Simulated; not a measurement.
Input (B97M-V/def2-TZVPD):

Input:
```yaml
crystal:
  periodic: [false, false, false]
  atoms:
    - {symbol: Si, position_ang: [0.00223457, -0.00101284, 0.09492492]}
    - {symbol: H, position_ang: [0.00260731, 1.28256971, -0.65129472]}
    - {symbol: H, position_ang: [-0.03389125, -1.26838990, -0.67765412]}
basis:
  gaussian:
    orbitals: def2-TZVPD
hamiltonian:
  xc: {name: B97M-V}
magnetization: {spin_polarized: true, initial_magnetization: 2}
output: {forces: true}
```

Output:

```
Functional definition: B97M-V
integrals: 0.02 GiB planned
377 factors; their error is unknown
mean field: 0.20 GiB planned
mean field evaluation 1: about -7904.5615 eV, gradient 7.8e0 eV
mean field evaluation 2: about -7904.8517 eV, gradient 5.4e0 eV
mean field evaluation 4: about -7905.1150 eV, gradient 3.2e-1 eV
mean field evaluation 8: about -7905.1132 eV, gradient 4.0e-3 eV
mean field -7905.11323888 eV, -290.5075532506 hartree, gradient 2.4e-5 eV, S^2 2.003923; 0 other end points of the search recorded, 0 dependent functions left out
the calculation of the forces begins
reference -7905.11328630 eV, -290.5075549932 hartree; 9, 7 occupied and 52, 54 virtual orbitals, 377 factors
Total energy: -7905.11328630 eV, -290.5075549932 hartree
Atom 0 at     0.002235    -0.001013     0.094925 Å, force     0.001533    -0.000695     0.065124 eV/Å
Atom 1 at     0.002607     1.282570    -0.651295 Å, force     0.000050     0.057430    -0.031972 eV/Å
Atom 2 at    -0.033891    -1.268390    -0.677654 Å, force    -0.001583    -0.056735    -0.033152 eV/Å
Dipole moment:     0.000959    -0.000435     0.040733 e Å
```
